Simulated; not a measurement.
The gradient vanishes at this geometry of CHO (charge +1), reached from a start meant as [CHO]+.

```xyz
3

C      1.1331     0.0135     0.0145
O     -0.0633    -0.0008    -0.0008
H     -1.0698    -0.0127    -0.0137
```
Charge +1, spin multiplicity 1.

Is this stationary point a minimum or a saddle point for PBE/6-31G, restricted? Give the evidence from the Hessian.

Minimum. Vibrational wavenumbers (cm⁻¹): 502, 502, 1752, 3291. Another start of this set ends 157.0 kJ/mol lower at this level (the intended structure, bonds C1–O2, C1–H3; C∞v).
